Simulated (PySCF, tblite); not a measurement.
# C3H7NS: deprotonation

Wanted: deprotonation for C3H7NS (`CN(C)C=S`).

Computed with tblite 0.8.0 and PySCF 2.14.0 and routines of our own; the level stands in each step. Atoms count from 0.

## 1. The starting structure

12 atoms, charge 0, multiplicity 1; geometry from: start built from the parent or by distance geometry.

## 2. Optimising the geometry with GFN2-xTB

Job settings and geometry (Å):

```
{"job": {"kind": "relax", "xc": "GFN2-xTB", "basis": "xTB"}, "charge": 0, "multiplicity": 1}
C      1.244500    -0.398500     0.505300
N     -0.135700    -0.106900     0.033900
C     -0.446600     1.284800    -0.121000
C     -0.911200    -1.149100    -0.433000
S     -2.386300    -1.073900    -1.178900
H      1.375800    -1.465200     0.655100
H      1.404000     0.138100     1.443200
H      1.943700    -0.025800    -0.241600
H     -1.530500     1.438400    -0.233700
H      0.034800     1.656500    -1.015600
H     -0.128900     1.854100     0.740800
H     -0.461100    -2.154000    -0.206500
```

Launch:

```bash
$ OMP_NUM_THREADS=1 python redox_run.py task.json out
```

The driver reads the jobs from task.json and runs them one after another.

Log:

```text
step      E/eV     max force
  0    -439.35519    2.101
  1    -439.45303    0.828
  2    -439.48208    0.377
  3    -439.49407    0.287
  4    -439.50267    0.302
  5    -439.50977    0.273
  6    -439.51525    0.210
  7    -439.52061    0.181
  8    -439.52401    0.160
  9    -439.52646    0.140
 10    -439.52889    0.140
 11    -439.53160    0.136
 12    -439.53403    0.121
 13    -439.53570    0.099
 14    -439.53687    0.091
 15    -439.53786    0.078
 16    -439.53846    0.050
 17    -439.53870    0.028
 18    -439.53881    0.032
 19    -439.53893    0.030
 20    -439.53907    0.029
 21    -439.53920    0.029
 22    -439.53935    0.034
 23    -439.53960    0.053
 24    -439.54002    0.066
 25    -439.54056    0.060
 26    -439.54099    0.046
 27    -439.54121    0.038
 28    -439.54135    0.040
 29    -439.54148    0.038
 30    -439.54161    0.028
 31    -439.54172    0.028
 32    -439.54181    0.034
 33    -439.54195    0.038
 34    -439.54216    0.038
 35    -439.54246    0.049
 36    -439.54280    0.053
 37    -439.54320    0.058
 38    -439.54366    0.070
 39    -439.54412    0.059
 40    -439.54456    0.053
 41    -439.54494    0.045
 42    -439.54524    0.037
 43    -439.54543    0.035
 44    -439.54556    0.033
 45    -439.54571    0.033
 46    -439.54591    0.036
 47    -439.54612    0.056
 48    -439.54636    0.040
 49    -439.54668    0.048
 50    -439.54699    0.050
 51    -439.54736    0.042
 52    -439.54760    0.029
 53    -439.54769    0.013
 54    -439.54770    0.008
```

Along the way: (not every step is listed)

| step | energy from step 0 (eV) | largest force (eV/Å) |
| --- | --- | --- |
| 0 | 0.0000 | 2.1011 |
| 1 | -0.0978 | 0.8278 |
| 2 | -0.1269 | 0.3772 |
| 3 | -0.1389 | 0.2872 |
| 4 | -0.1475 | 0.3018 |
| 5 | -0.1546 | 0.2731 |
| 6 | -0.1601 | 0.2098 |
| 7 | -0.1654 | 0.1813 |
| 8 | -0.1688 | 0.1596 |
| 12 | -0.1788 | 0.1209 |
| 16 | -0.1833 | 0.0498 |
| 20 | -0.1839 | 0.0292 |
| 24 | -0.1848 | 0.0659 |
| 28 | -0.1862 | 0.0404 |
| 32 | -0.1866 | 0.0335 |
| 36 | -0.1876 | 0.0533 |
| 40 | -0.1894 | 0.0533 |
| 44 | -0.1904 | 0.0327 |
| 48 | -0.1912 | 0.0405 |
| 49 | -0.1915 | 0.0484 |
| 50 | -0.1918 | 0.0499 |
| 51 | -0.1922 | 0.0424 |
| 52 | -0.1924 | 0.0285 |
| 53 | -0.1925 | 0.0135 |
| 54 | -0.1925 | 0.0081 |

Close pairs (by a distance rule), those that changed most:

```csv
bond,before (Å),after (Å),change (Å)
N1–C3,1.380,1.331,-0.049
C0–N1,1.487,1.439,-0.048
C3–H11,1.124,1.087,-0.038
C3–S4,1.655,1.635,-0.019
C2–H8,1.101,1.089,-0.012
C2–H10,1.081,1.092,+0.011
C2–H9,1.082,1.092,+0.011
N1–C2,1.434,1.440,+0.005
```

The final coordinates are the input of the step that follows.

## 3. Vibrational analysis with GFN2-xTB

Job settings and geometry (Å):

```
{"job": {"kind": "ir", "xc": "GFN2-xTB", "basis": "xTB"}, "charge": 0, "multiplicity": 1}
C      1.246193    -0.385105     0.469864
N     -0.079200    -0.136089    -0.031776
C     -0.443620     1.248344    -0.185340
C     -0.919938    -1.121523    -0.339076
S     -2.442687    -0.950878    -0.910767
H      1.442574    -1.454584     0.505568
H      1.353489     0.027503     1.477000
H      1.988479     0.089280    -0.177444
H     -1.475451     1.298243    -0.529200
H      0.205676     1.731880    -0.918813
H     -0.351467     1.771618     0.768620
H     -0.521652    -2.120061    -0.180690
```

Log:

```text
mode    cm-1     km/mol
  1     101.5      0.03
  2     118.6      0.04
  3     197.3      0.85
  4     260.3      6.61
  5     288.7     12.77
  6     381.6      1.04
  7     502.4      0.16
  8     797.5      0.09
  9     854.3      0.88
 10    1021.7      1.21
 11    1046.3      4.90
 12    1085.0      0.25
 13    1121.2      1.61
 14    1136.6    104.41
 15    1213.9     21.64
 16    1329.8     30.28
 17    1391.7     14.57
 18    1414.6      7.75
 19    1452.3      1.87
 20    1460.0     40.29
 21    1464.2     18.08
 22    1474.5     31.52
 23    1529.1    292.27
 24    2952.5     22.41
 25    2967.6     18.57
 26    2970.3     24.08
 27    2975.0     30.74
 28    2986.9     44.16
 29    3025.5      3.98
 30    3038.9     18.16
ZPE 254.563  H(298)-E 274.455  G(298)-E 174.959 kJ/mol  S 333.71 J/(mol K)
```

The strongest bands and the atoms that carry them (share of the mass-weighted mode):

| cm⁻¹ | km/mol | atoms |
| --- | --- | --- |
| 1137 | 104.4 | C3 20 %, H11 18 %, H5 14 % |
| 1330 | 30.3 | H11 50 %, N1 29 % |
| 1460 | 40.3 | H10 37 %, H9 32 % |
| 1474 | 31.5 | H6 37 %, H7 34 % |
| 1529 | 292.3 | N1 42 %, C3 27 % |
| 2970 | 24.1 | H11 90 % |
| 2975 | 30.7 | H7 57 %, H6 33 % |
| 2987 | 44.2 | H10 60 %, H9 32 % |

## 4. Geometry optimisation at PBE0-D3(BJ)/ma-def2-SVP

The job, as its differences from that of step 3:

```diff
@@ -1,2 +1,2 @@
-{"job": {"kind": "ir", "xc": "GFN2-xTB", "basis": "xTB"}, "charge": 0, "multiplicity": 1}
+{"job": {"xc": "PBE0", "basis": "ma-def2-SVP", "d3": "d3bj", "grid": 1, "kind": "geom"}, "charge": 0, "multiplicity": 1}
 C      1.246193    -0.385105     0.469864
```

Log:

```text
step   0  E = -570.88801211  max force = 0.013238
step   1  E = -570.88932076  max force = 0.003033
step   2  E = -570.88935161  max force = 0.000299
step   3  E = -570.88935415  max force = 0.000123
optimisation converged
```

Wall time 21 s (1 thread of Arm Neoverse V1, shared host).

Along the way:

| step | energy from step 0 (eV) | largest force component (eV/Å) |
| --- | --- | --- |
| 0 | 0.0000 | 0.6807 |
| 1 | -0.0356 | 0.1560 |
| 2 | -0.0364 | 0.0154 |
| 3 | -0.0365 | 0.0063 |

Distances of close pairs at the start and the end, largest changes first:

```
  bond  before (Å)  after (Å)  change (Å)
C3–H11       1.087      1.101      +0.014
 C3–S4       1.635      1.648      +0.012
 C2–H9       1.092      1.103      +0.010
C2–H10       1.092      1.102      +0.010
 C0–H7       1.093      1.103      +0.010
 C0–H5       1.088      1.098      +0.010
 C0–H6       1.094      1.103      +0.009
 N1–C3       1.331      1.340      +0.009
```

The next job starts from the end point, and lists it.

```
                         at the end point                value
rotational constants (GHz, main isotopes)  9.032, 2.412, 1.951
                        dipole moment (D)                 5.15
```

## 5. Harmonic vibrations (C3H7NS): PBE0-D3(BJ)/ma-def2-SVP

Job settings and geometry (Å):

```
{"job": {"xc": "PBE0", "basis": "ma-def2-SVP", "d3": "d3bj", "grid": 2, "kind": "hessian"}, "charge": 0, "multiplicity": 1}
C      1.239166    -0.408667     0.455679
N     -0.087193    -0.121400    -0.035344
C     -0.435932     1.273295    -0.157525
C     -0.936755    -1.104651    -0.364378
S     -2.474363    -0.979695    -0.943361
H      1.396644    -1.494178     0.495645
H      1.378715     0.005583     1.468266
H      2.003673     0.033904    -0.204692
H     -1.474474     1.347831    -0.504744
H      0.228671     1.772454    -0.881956
H     -0.334916     1.777629     0.817184
H     -0.495224    -2.100563    -0.205681
```

Log:

```text
coarse grid: 10288 points
cycle   1  E = -570.7829972920  dE =  4.965e-01  |g| = 3.733e-01  |ddm| = 3.788e+00
cycle   2  E = -570.6416041072  dE =  1.414e-01  |g| = 8.058e-01  |ddm| = 2.353e+00
cycle   3  E = -570.8307785117  dE = -1.892e-01  |g| = 8.357e-02  |ddm| = 1.669e+00
cycle   4  E = -570.8325568291  dE = -1.778e-03  |g| = 2.859e-02  |ddm| = 1.475e-01
cycle   5  E = -570.8327795702  dE = -2.227e-04  |g| = 7.168e-03  |ddm| = 5.428e-02
cycle   6  E = -570.8327898292  dE = -1.026e-05  |g| = 2.440e-03  |ddm| = 9.861e-03
cycle   7  E = -570.8327912162  dE = -1.387e-06  |g| = 6.815e-04  |ddm| = 4.145e-03
final grid: 93968 points
cycle   8  E = -570.8893441915  dE = -9.907e-06  |g| = 9.402e-03  |ddm| = 4.408e-02
cycle   9  E = -570.8892777227  dE =  6.647e-05  |g| = 1.779e-02  |ddm| = 3.735e-02
cycle  10  E = -570.8893678467  dE = -9.012e-05  |g| = 2.035e-03  |ddm| = 2.922e-02
cycle  11  E = -570.8893688336  dE = -9.869e-07  |g| = 1.788e-04  |ddm| = 2.372e-03
cycle  12  E = -570.8893688441  dE = -1.050e-08  |g| = 4.595e-05  |ddm| = 5.686e-04
cycle  13  E = -570.8893688448  dE = -6.505e-10  |g| = 2.032e-05  |ddm| = 1.760e-04
cycle  14  E = -570.8893688448  dE = -7.594e-11  |g| = 7.150e-06  |ddm| = 2.599e-05
converged SCF energy = -570.8893688448

mode    cm-1
  1      63.4
  2     139.6
  3     234.6
  4     279.2
  5     356.1
  6     399.0
  7     535.3
  8     864.7
  9     922.0
 10    1029.5
 11    1072.5
 12    1108.1
 13    1153.0
 14    1164.0
 15    1260.9
 16    1404.8
 17    1414.8
 18    1438.8
 19    1450.0
 20    1453.4
 21    1470.1
 22    1478.1
 23    1587.3
 24    3039.4
 25    3044.0
 26    3119.0
 27    3123.9
 28    3129.0
 29    3177.1
 30    3181.2
ZPE 263.732  H(298)-E 283.058  G(298)-E 184.694 kJ/mol  S 329.92 J/(mol K)
```

It took 4.2 min on 1 thread of Arm Neoverse V1, shared host; peak memory 1.9 GiB.

Zero-point energy 263.73 kJ/mol (xTB gave 254.56).

## 6. Single point (C₃H₇NS): wB97X-D3(BJ)/ma-def2-TZVP

Geometry: PBE0-D3(BJ)/ma-def2-SVP.

The job, as its differences from that of step 5:

```diff
@@ -1,2 +1,2 @@
-{"job": {"xc": "PBE0", "basis": "ma-def2-SVP", "d3": "d3bj", "grid": 2, "kind": "hessian"}, "charge": 0, "multiplicity": 1}
+{"job": {"kind": "sp", "xc": "wB97X", "basis": "ma-def2-TZVP", "d3": "d3bj", "grid": 2}, "charge": 0, "multiplicity": 1}
 C      1.239166    -0.408667     0.455679
```

Log:

```text
coarse grid: 10288 points
cycle   1  E = -571.5634037835  dE =  7.199e-01  |g| = 4.890e-01  |ddm| = 2.392e+00
cycle   2  E = -571.5496472463  dE =  1.376e-02  |g| = 6.301e-01  |ddm| = 1.287e+00
cycle   3  E = -571.6454610421  dE = -9.581e-02  |g| = 4.634e-02  |ddm| = 6.313e-01
cycle   4  E = -571.6461371484  dE = -6.761e-04  |g| = 2.924e-02  |ddm| = 1.137e-01
cycle   5  E = -571.6463387354  dE = -2.016e-04  |g| = 7.099e-03  |ddm| = 3.551e-02
cycle   6  E = -571.6463683407  dE = -2.961e-05  |g| = 4.079e-03  |ddm| = 2.632e-02
cycle   7  E = -571.6463756835  dE = -7.343e-06  |g| = 1.595e-03  |ddm| = 1.347e-02
final grid: 93968 points
cycle   8  E = -571.6363733539  dE = -4.071e-05  |g| = 3.595e-03  |ddm| = 3.641e-02
cycle   9  E = -571.6363743840  dE = -1.030e-06  |g| = 3.651e-03  |ddm| = 5.718e-03
cycle  10  E = -571.6363774725  dE = -3.088e-06  |g| = 4.613e-04  |ddm| = 3.558e-03
cycle  11  E = -571.6363776190  dE = -1.464e-07  |g| = 3.910e-04  |ddm| = 1.325e-03
cycle  12  E = -571.6363776782  dE = -5.922e-08  |g| = 1.056e-04  |ddm| = 8.502e-04
cycle  13  E = -571.6363776901  dE = -1.195e-08  |g| = 6.292e-05  |ddm| = 5.820e-04
cycle  14  E = -571.6363776920  dE = -1.904e-09  |g| = 9.244e-06  |ddm| = 2.269e-04
converged SCF energy = -571.6363776920
```

It took 14 s on 1 thread of Arm Neoverse V1, shared host; peak memory 0.76 GiB.

## 7. Relaxing the molecule with GFN2-xTB

This step treats C₃H₆NS−, `[CH2-]N(C)C=S`.

Job settings and geometry (Å):

```
{"job": {"kind": "relax", "xc": "GFN2-xTB", "basis": "xTB"}, "charge": -1, "multiplicity": 1}
C      1.255400    -0.414800     0.450400
N     -0.097900    -0.112700    -0.058400
C     -0.418500     1.265700    -0.154300
C     -0.939200    -1.090000    -0.385000
S     -2.477600    -0.983500    -0.932000
H      1.367700     0.003900     1.459500
H      2.004100     0.039700    -0.215700
H     -1.463000     1.356800    -0.499700
H      0.237700     1.765600    -0.883200
H     -0.344300     1.775000     0.822500
H     -0.502100    -2.104500    -0.212600
```

Log:

```text
step      E/eV     max force
  0    -429.19546    2.157
  1    -429.31377    1.264
  2    -429.36438    0.707
  3    -429.38984    0.449
  4    -429.39868    0.217
  5    -429.40149    0.166
  6    -429.40274    0.151
  7    -429.40468    0.104
  8    -429.40568    0.100
  9    -429.40635    0.064
 10    -429.40680    0.078
 11    -429.40725    0.077
 12    -429.40775    0.073
 13    -429.40835    0.088
 14    -429.40908    0.104
 15    -429.41008    0.123
 16    -429.41175    0.148
 17    -429.41525    0.195
 18    -429.42032    0.310
 19    -429.42822    0.350
 20    -429.45217    0.642
 21    -429.47082    0.844
 22    -429.50683    0.650
 23    -429.56296    0.715
 24    -429.61899    0.787
 25    -429.69363    0.683
 26    -429.69854    1.526
 27    -429.75605    0.467
 28    -429.78288    0.517
 29    -429.81346    0.616
 30    -429.84068    0.651
 31    -429.86453    0.669
 32    -429.88509    0.655
 33    -429.90694    0.491
 34    -429.92444    0.622
 35    -429.95048    0.641
 36    -429.97619    0.320
 37    -429.98561    0.377
 38    -429.99177    0.327
 39    -429.99582    0.324
 40    -430.00010    0.130
 41    -430.00299    0.118
 42    -430.00425    0.128
 43    -430.00531    0.115
 44    -430.00712    0.122
 45    -430.00931    0.136
 46    -430.01060    0.097
 47    -430.01142    0.084
 48    -430.01232    0.076
 49    -430.01322    0.089
 50    -430.01387    0.084
 51    -430.01419    0.056
 52    -430.01442    0.040
 53    -430.01470    0.046
 54    -430.01499    0.047
 55    -430.01519    0.039
 56    -430.01532    0.027
 57    -430.01545    0.029
 58    -430.01559    0.027
 59    -430.01567    0.020
 60    -430.01570    0.011
 61    -430.01571    0.008
```

Step by step: (not every step is listed)

```
step  energy from step 0 (eV)  largest force (eV/Å)
   0                   0.0000                2.1572
   1                  -0.1183                1.2644
   2                  -0.1689                0.7073
   3                  -0.1944                0.4494
   4                  -0.2032                0.2166
   5                  -0.2060                0.1658
   6                  -0.2073                0.1508
   7                  -0.2092                0.1036
   8                  -0.2102                0.1001
  12                  -0.2123                0.0728
  16                  -0.2163                0.1481
  20                  -0.2567                0.6422
  24                  -0.4235                0.7867
  28                  -0.5874                0.5172
  32                  -0.6896                0.6550
  36                  -0.7807                0.3197
  40                  -0.8046                0.1299
  44                  -0.8117                0.1222
  48                  -0.8169                0.0757
  52                  -0.8190                0.0399
  56                  -0.8199                0.0275
  57                  -0.8200                0.0291
  58                  -0.8201                0.0269
  59                  -0.8202                0.0197
  60                  -0.8202                0.0111
  61                  -0.8202                0.0082
```

Distances of close pairs at the start and the end, largest changes first:

```csv
bond,before (Å),after (Å),change (Å)
C0–N1,1.477,1.389,-0.088
C3–S4,1.636,1.696,+0.060
C3–H10,1.118,1.086,-0.032
N1–C2,1.418,1.443,+0.025
C2–H7,1.104,1.092,-0.012
N1–C3,1.330,1.321,-0.010
C2–H9,1.104,1.095,-0.009
C2–H8,1.101,1.092,-0.009
```

The final coordinates are the input of the step that follows.

## 8. Infrared spectrum with GFN2-xTB

Job settings and geometry (Å):

```
{"job": {"kind": "ir", "xc": "GFN2-xTB", "basis": "xTB"}, "charge": -1, "multiplicity": 1}
C      1.338004    -0.199483     0.239662
N     -0.016690    -0.040369    -0.021948
C     -0.438206     1.298126    -0.359915
C     -0.896252    -1.021038    -0.115480
S     -2.480657    -0.908339    -0.709863
H      1.561786    -1.163661     0.698687
H      1.735640     0.632191     0.827295
H     -1.454498     1.244689    -0.756627
H      0.233607     1.727399    -1.106104
H     -0.426353     1.936869     0.529604
H     -0.534165    -2.005323     0.166211
```

Log:

```text
mode    cm-1     km/mol
  1      97.3      0.12
  2     186.5     13.95
  3     269.5     13.05
  4     348.8     26.62
  5     391.3      4.01
  6     414.2      9.16
  7     498.6      0.21
  8     683.3     25.47
  9     777.2    587.68
 10     857.5     13.99
 11     966.0     18.94
 12    1067.6     11.82
 13    1111.7      0.79
 14    1148.5     11.16
 15    1235.2    202.89
 16    1339.0     14.35
 17    1379.6     27.10
 18    1460.6      1.93
 19    1475.1     14.40
 20    1479.0      6.98
 21    1576.1     13.64
 22    2889.6    366.05
 23    2924.5     85.00
 24    2934.9    166.36
 25    2957.9     29.60
 26    2970.4    105.12
 27    2971.5    127.27
ZPE 217.787  H(298)-E 236.678  G(298)-E 139.950 kJ/mol  S 324.43 J/(mol K)
```

The strongest bands and the atoms that carry them (share of the mass-weighted mode):

```csv
cm⁻¹,km/mol,atoms
777,587.7,"H5 30 %, H6 29 %, C0 25 %"
1235,202.9,"H10 44 %, N1 22 %, C3 10 %"
2890,366.1,H6 91 %
2924,85.0,H9 84 %
2935,166.4,H5 86 %
2958,29.6,H7 91 %
2970,105.1,"H10 80 %, H8 10 %"
2972,127.3,H8 75 %
```

## 9. Relaxing the molecule at PBE0-D3(BJ)/ma-def2-SVP

This step treats C3H6NS−, `[CH2-]N(C)C=S`.

The job, as its differences from that of step 8:

```diff
@@ -1,2 +1,2 @@
-{"job": {"kind": "ir", "xc": "GFN2-xTB", "basis": "xTB"}, "charge": -1, "multiplicity": 1}
+{"job": {"xc": "PBE0", "basis": "ma-def2-SVP", "d3": "d3bj", "grid": 1, "kind": "geom"}, "charge": -1, "multiplicity": 1}
 C      1.338004    -0.199483     0.239662
```

Log:

```text
step   0  E = -570.26587392  max force = 0.015857
step   1  E = -570.26802625  max force = 0.004114
step   2  E = -570.26812263  max force = 0.000919
step   3  E = -570.26816328  max force = 0.001012
step   4  E = -570.26830104  max force = 0.002251
step   5  E = -570.26771981  max force = 0.003637
step   6  E = -570.26845647  max force = 0.002401
step   7  E = -570.26860845  max force = 0.001932
step   8  E = -570.26875973  max force = 0.001368
step   9  E = -570.26881048  max force = 0.000652
step  10  E = -570.26881696  max force = 0.000205
optimisation converged
```

Wall time 53 s (1 thread of Arm Neoverse V1, shared host).

Along the way: (the energy doesn't fall at every step)

```csv
step,energy from step 0 (eV),largest force component (eV/Å)
0,0.0000,0.8154
1,-0.0586,0.2116
2,-0.0612,0.0473
3,-0.0623,0.0520
4,-0.0660,0.1158
5,-0.0502,0.1870
6,-0.0703,0.1235
7,-0.0744,0.0993
8,-0.0785,0.0703
9,-0.0799,0.0335
10,-0.0801,0.0105
```

Distances of close pairs at the start and the end, largest changes first:

| bond | before (Å) | after (Å) | change (Å) |
| --- | --- | --- | --- |
| C0–N1 | 1.389 | 1.419 | +0.030 |
| C3–H10 | 1.086 | 1.099 | +0.013 |
| C3–S4 | 1.696 | 1.707 | +0.011 |
| C2–H8 | 1.092 | 1.102 | +0.010 |
| C0–H6 | 1.093 | 1.104 | +0.010 |
| C0–H5 | 1.091 | 1.100 | +0.009 |
| C2–H7 | 1.092 | 1.099 | +0.007 |
| N1–C3 | 1.321 | 1.325 | +0.005 |

The next job starts from the end point, and lists it.

| at the end point | value |
| --- | --- |
| point group (found at 0.08 Å tolerance) | C1 |
| rotational constants (GHz, main isotopes) | 9.664, 2.471, 2.005 |

## 10. Harmonic vibrations (C₃H₆NS−, [CH2-]N(C)C=S, multiplicity 1): PBE0-D3(BJ)/ma-def2-SVP

Job settings and geometry (Å):

```
{"job": {"xc": "PBE0", "basis": "ma-def2-SVP", "d3": "d3bj", "grid": 2, "kind": "hessian"}, "charge": -1, "multiplicity": 1}
C      1.332397    -0.085920     0.414618
N     -0.027022    -0.013684     0.015707
C     -0.456409     1.273354    -0.484691
C     -0.857845    -1.041071    -0.088898
S     -2.364178    -1.101994    -0.889216
H      1.578544    -1.087841     0.797286
H      1.576904     0.715524     1.132755
H     -1.533831     1.400764    -0.308522
H     -0.277809     1.338215    -1.570584
H      0.130664     2.054786     0.017498
H     -0.452853    -1.956574     0.364368
```

Log:

```text
coarse grid: 9664 points
cycle   1  E = -570.1364100449  dE =  4.564e-01  |g| = 4.571e-01  |ddm| = 3.752e+00
cycle   2  E = -570.0930727120  dE =  4.334e-02  |g| = 6.365e-01  |ddm| = 2.502e+00
cycle   3  E = -570.2088874707  dE = -1.158e-01  |g| = 1.015e-01  |ddm| = 1.519e+00
cycle   4  E = -570.2113214113  dE = -2.434e-03  |g| = 3.587e-02  |ddm| = 2.162e-01
cycle   5  E = -570.2116576753  dE = -3.363e-04  |g| = 9.654e-03  |ddm| = 7.401e-02
cycle   6  E = -570.2116775921  dE = -1.992e-05  |g| = 5.401e-03  |ddm| = 2.470e-02
cycle   7  E = -570.2116862442  dE = -8.652e-06  |g| = 1.249e-03  |ddm| = 9.528e-03
final grid: 88600 points
cycle   8  E = -570.2688046860  dE = -1.418e-05  |g| = 8.248e-03  |ddm| = 5.347e-02
cycle   9  E = -570.2687656437  dE =  3.904e-05  |g| = 1.385e-02  |ddm| = 3.674e-02
cycle  10  E = -570.2688231351  dE = -5.749e-05  |g| = 2.151e-03  |ddm| = 2.744e-02
cycle  11  E = -570.2688242263  dE = -1.091e-06  |g| = 4.946e-04  |ddm| = 2.870e-03
cycle  12  E = -570.2688242856  dE = -5.932e-08  |g| = 1.551e-04  |ddm| = 1.102e-03
cycle  13  E = -570.2688242916  dE = -5.974e-09  |g| = 6.079e-05  |ddm| = 3.993e-04
cycle  14  E = -570.2688242927  dE = -1.175e-09  |g| = 1.690e-05  |ddm| = 2.082e-04
cycle  15  E = -570.2688242928  dE = -7.753e-11  |g| = 4.527e-06  |ddm| = 6.415e-05
converged SCF energy = -570.2688242928

mode    cm-1
  1      98.4
  2     191.2
  3     274.9
  4     353.0
  5     440.5
  6     461.2
  7     535.1
  8     698.1
  9     839.8
 10     864.4
 11     954.9
 12    1093.4
 13    1127.2
 14    1166.8
 15    1239.1
 16    1385.7
 17    1407.3
 18    1429.7
 19    1446.2
 20    1455.4
 21    1581.1
 22    3040.8
 23    3050.1
 24    3132.4
 25    3137.6
 26    3152.1
 27    3172.1
ZPE 225.667  H(298)-E 244.126  G(298)-E 148.070 kJ/mol  S 322.17 J/(mol K)
```

Run time: 3.5 min. Hardware: 1 thread of Arm Neoverse V1, shared host; peak memory 1.8 GiB.

Zero-point energy 225.67 kJ/mol (xTB gave 217.79).

[end of part 1 of 3]
